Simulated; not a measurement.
A run for the program: R-B97M-V/def2-TZVPPD on NH3 (SMILES N). Files ending in .json are basis or fitting sets from the Basis Set Exchange.

Input:
```yaml
crystal:
  periodic: [false, false, false]
  atoms:
    - {symbol: N, position_ang: [-0.06426243, -0.11648452, 0.07645493]}
    - {symbol: H, position_ang: [-0.90630648, -0.68055080, 0.07660414]}
    - {symbol: H, position_ang: [-0.34211261, 0.83583316, -0.13135445]}
    - {symbol: H, position_ang: [0.52021951, -0.43874063, -0.68637640]}
basis:
  gaussian:
    orbitals: def2-TZVPPD.json
hamiltonian:
  xc: {name: B97M-V}
scf: {lower_state_search: off}
```

Problem. Predict the final total energy.

Solution. -56.5731 hartree.
